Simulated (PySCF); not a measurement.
Calibrating a computed vertical ionisation energy

Energies: ωB97X-D3(BJ)/ma-def2-TZVP (PySCF, density fitting, integration grid level 2) on PBE0-D3(BJ)/ma-def2-SVP structures. The prefix ma- adds one diffuse s and one diffuse p function on all atoms but H.

```csv
molecule,computed / eV,measured / eV
"buta-1,3-dien-1-one, `C=CC=C=O` (C4H4O)",8.51,8.40
"2,5-dihydrofuran, `C1=CCOC1` (C4H6O)",9.18,9.16
"thiazole, `c1cscn1` (C3H3NS)",9.52,?
"1-phosphapropyne, `CC#P` (C2H3P)",9.83,9.83
"propionic acid, `CCC(=O)O` (C3H6O2)",10.69,10.62
"glyoxal, `O=CC=O` (C2H2O2)",10.74,10.60
"propiolic acid, `C#CC(=O)O` (C3H2O2)",11.09,10.90
"methyl acrylate, `C=CC(=O)OC` (C4H6O2)",11.21,10.73
```

Question: Fit a straight line to the complete rows and predict the measured value of `c1cscn1` (C3H3NS).

Answer: measured = 0.781 + 0.9091·computed (7 points, rms 0.12 eV, correlation 0.990). At 9.52 this gives 9.44 eV; the measured value is 9.50 eV, so the fit is off by 0.06.

Measured values: NIST Chemistry WebBook, evaluated or the median of agreeing entries.

methyl acrylate: the gap is larger than usual, and may come from another state, site, conformer or species, from an onset or band maximum that doesn't mark the energy named, from the functional or basis, or from an outlying measurement.

(thiazole) Structures, frequencies and single points took 13 min of wall time on 1 thread of Arm Neoverse N1 (shared host), launched as `OMP_NUM_THREADS=1 python redox_run.py task.json out`.
